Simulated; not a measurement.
The molecule SO, multiplicity 3 (the spin of the measured ground state).

Constants: fifth-degree fit in 1/R to seven points, most abundant isotopes. In def2 and cc sets the state is the lowest found near the PBE0 minimum, followed along R.

Correlated levels freeze the cores.

The values were computed with an electronic-structure code. Each number belongs to the level named beside it.

Energies at CCSD/def2-TZVPP:

```
R (Å)       E (hartree)
--------  -------------
1.375828  -472.77790662
1.412812  -472.78657785
1.446838  -472.79079944
1.485302  -472.79206840
1.523766  -472.79035543
1.568148  -472.78549011
1.619926  -472.77688121
```

Task: With a reduced mass of 10.6613 u, find the minimum, the force constant and the constants.

Result: A fifth-degree polynomial in 1/R puts the minimum at r_e = 1.4810 Å with force constant 898 N/m. Then ω_e = (1/2πc)√(k/μ) = 1196 cm⁻¹ and B_e = h/(8π²cμr_e²) = 0.7209 cm⁻¹; the cubic and quartic terms give α_e = 0.0052 and ω_e x_e = 5.8 cm⁻¹.
